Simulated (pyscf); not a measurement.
## Four-centre exchange: HO–Ti(OH)(OH)–OH + HF -> H₂O + HO–Ti(OH)(OH)–F

Gas phase, singlet surface, charge 0. Bonds broken: O1–Ti2, F10–H11. Bonds formed: O1–H11, Ti2–F10. Structures and frequencies: ωB97X-D3(BJ)/def2-SVP in PySCF.

Transition state (Å):

```xyz
11

O     -0.0794     1.3959     0.9293
Ti    -1.0182    -0.0943    -0.0005
O      0.2147    -0.5106    -1.1946
O     -2.4152     0.4259    -0.9693
O     -1.2108    -1.5843     0.9563
H      0.2520     2.1899     0.4972
H      0.9933    -1.0759    -1.1559
H     -3.2497     0.6166    -0.5211
H     -1.7940    -1.5342     1.7259
F     -2.0898     0.8171     1.6937
H     -1.1029     1.4027     1.5331
```

One imaginary mode, 495i cm⁻¹; descent along it reached the two sides named, in the forms told below.

```
bond     change  reactant side (Å)  saddle  product side
-------  ------  -----------------  ------  ------------
O1–Ti2   breaks              1.856   1.992         2.402
F10–H11  breaks              0.962   1.159         2.286
O1–H11    forms              1.581   1.188         0.968
Ti2–F10   forms                2.7   2.202         1.783
```

Electronic energies relative to the separated reactants (kJ/mol):

| level | barrier | reaction energy | reverse barrier |
|---|---|---|---|
| ωB97X-D3(BJ)/def2-TZVP | -25.5 | -54.1 | 28.6 |
| PBE/def2-TZVP | -32.4 | -57.6 | 25.2 |
| r²SCAN/def2-TZVP | -39.1 | -58.1 | 19.0 |
| B3LYP-D3(BJ)/def2-TZVP | -25.0 | -54.8 | 29.8 |
| PBE0-D3(BJ)/def2-TZVP | -27.7 | -54.0 | 26.3 |
| M06-2X/def2-TZVP | -32.1 | -47.9 | 15.8 |
| ωB97M-D3(BJ)/def2-TZVP | -22.7 | -55.2 | 32.5 |
| HF/def2-TZVP | 27.4 | -59.0 | 86.3 |

With ωB97M-D3(BJ)/def2-TZVP energies and thermal terms (ideal gas, 1 atm, RRHO with modes under 100 cm⁻¹ raised to 100, one conformer, R ln 2 for chiral ones without a mode under 150 cm⁻¹), in kJ/mol:

```
T (K)    ΔH‡    ΔG‡     ΔH     ΔG
-----  -----  -----  -----  -----
298    -24.2   21.9  -52.2  -54.8
600    -27.3   70.0  -54.8  -56.5
900    -27.3  118.8  -57.1  -56.8
1200   -26.0  167.3  -59.0  -56.4
```

On the reactant side the descent ends in a bound adduct, 45.1 kJ/mol under the separated species and 19.6 kJ/mol under the saddle at ωB97X-D3(BJ)/def2-TZVP. On the product side the descent ends in an adduct with a O–Ti contact, 50.8 kJ/mol under the separated species and 79.4 kJ/mol under the saddle at ωB97X-D3(BJ)/def2-TZVP. At ωB97X-D3(BJ)/def2-TZVP, PBE, r²SCAN, B3LYP-D3(BJ), PBE0-D3(BJ), M06-2X, ωB97M-D3(BJ) the saddle lies under the separated reactants, which points to a path from their complex (located at ωB97X-D3(BJ) alone). What is counted as broken (O–Ti) persists as a longer contact in the product adduct; parting that adduct is a step of its own. One saddle was located; it need not be the lowest between these sides.
